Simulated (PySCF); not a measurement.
lithium hydride (HLi), singlet, at a GFN2-xTB geometry (such geometries of metal compounds can be far from the true shape). Base run: PySCF with HF/STO-3G.

PySCF was given this input:
```python
from pyscf import gto, scf

mol = gto.M(
    atom='''
Li   -0.000000   -0.000000   -0.343562
H     0.000000    0.000000    1.030685
''',
    basis='sto-3g',
    charge=0,
    spin=0,
    verbose=5,
)

mf = scf.RHF(mol)
mf.kernel()
```

Each row names what was changed in the base input (with any setting that the change needs).

```tsv
change	ΔE vs base (eV)	<S^2>	SCF cycles	dipole (D)
base	0.00	0.000	6	4.82
charge = 1; multiplicity = 4	66.64	3.750	6	-
charge = 2; multiplicity = 1	(withheld)	0.000	5	-
charge = 0; multiplicity = 5	59.27	6.000	6	4.08
charge = 0; multiplicity = 3	(withheld)	(withheld)	6	(withheld)
reference = unrestricted	0.00	0.000	8	4.82
charge = 1; multiplicity = 2	7.21	0.750	7	-
charge = 1; multiplicity = 4; reference = restricted open-shell	66.64	3.750	6	-
charge = 1; multiplicity = 2; reference = restricted open-shell	7.21	0.750	7	-
charge = -1; multiplicity = 2	2.16	0.750	8	-
charge = 0; multiplicity = 5; reference = restricted open-shell	59.27	6.000	6	4.08
```

What belongs in the gaps?


- charge = 2; multiplicity = 1, ΔE vs base (eV): 30.15
- charge = 0; multiplicity = 3, ΔE vs base (eV): 3.00
- charge = 0; multiplicity = 3, <S^2>: 2.000
- charge = 0; multiplicity = 3, dipole (D): 3.99

Open shells are given as the SCF converged; they aren't shown to be the lowest states, and a large step between rows can be another state.

All states are at the same geometry, so the differences are vertical. Another spin state of an ion may lie lower. Anions depend strongly on diffuse functions, and one that lies above the neutral species isn't bound at this level. A row whose <S^2> is well above S(S+1) is a mixture of spin states.
